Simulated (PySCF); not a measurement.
C₃H₄N₂, SMILES c1c[nH]cn1, point group Cs.

Level: B3LYP/pcSseg-1 in PySCF (density fitting, grid level 2); geometry and Hessian at that level, cubic constants and property derivatives from steps of ±0.6 along each species' dimensionless normal coordinates, second-order vibrational perturbation theory. The parent has the commonest isotopes.

Equilibrium geometry (Å):

```csv
atom,x,y,z
C1,-0.9544,-0.7756,-0.0396
C2,-0.8121,0.5853,0.0406
N3,0.5487,0.8040,0.0269
C4,1.1542,-0.4173,-0.0596
N5,0.2749,-1.3901,-0.1015
H6,-1.8723,-1.3487,-0.0564
H7,-1.5247,1.3946,0.1040
H8,1.0093,1.7019,0.0726
H9,2.2305,-0.5301,-0.0877
```

**Question.** Give the equilibrium and ground-state rotational constants (MHz) of parent; ²H at 9; ²H at 7.

**Answer.** 
| species | Ae | Be | Ce | A0 | B0 | C0 | Δ0 (u Å²) | harmonic ZPE (cm⁻¹) |
| --- | --- | --- | --- | --- | --- | --- | --- | --- |
| parent | 9756 | 9405 | 4788.6 | 9676.1 | 9332.8 | 4748.9 | 0.041 | 15563 |
| ²H at 9 | 9421.4 | 8916.9 | 4581.1 | 9349.5 | 8846.4 | 4543.9 | 0.040 | 14854 |
| ²H at 7 | 9620.8 | 8703.8 | 4569.7 | 9544.5 | 8638.1 | 4532.8 | 0.040 | 14868 |

Δ0 = Ic − Ia − Ib from the ground-state constants.

**Question.** How is the parent's vibrational correction B0 − Be made up?

**Answer.** 
```tsv
axis	harmonic	Coriolis	cubic	total (MHz)
a	12.8	-7.29	-85.4	-79.9
b	12.4	-6.23	-78.3	-72.1
c	1.89	-0.775	-40.9	-39.8
```

**Question.** And its quartic centrifugal distortion constants from the harmonic force field?

**Answer.** Asymmetric top, A reduction, IIIr representation: ΔJ = 3.16 kHz, ΔJK = -4.87 kHz, ΔK = 2.04 kHz, δJ = 0.021 kHz, δK = 1.55 kHz.

**Question.** Which nuclear quadrupole couplings χaa, χbb, χcc (MHz) does the parent show, at equilibrium and averaged?

**Answer.** 14N at 3: 1.6, 1.4, -3.0 and 1.6, 1.4, -3.0; 14N at 5: -4.6, 2.0, 2.6 and -4.6, 2.0, 2.5.

Cost: the PySCF run behind this (9 atoms in its input) took 29 min of wall time on one thread of Intel Xeon Platinum 8259CL, with a peak memory of 0.57 GiB. The host was shared with other jobs, which can slow a run.
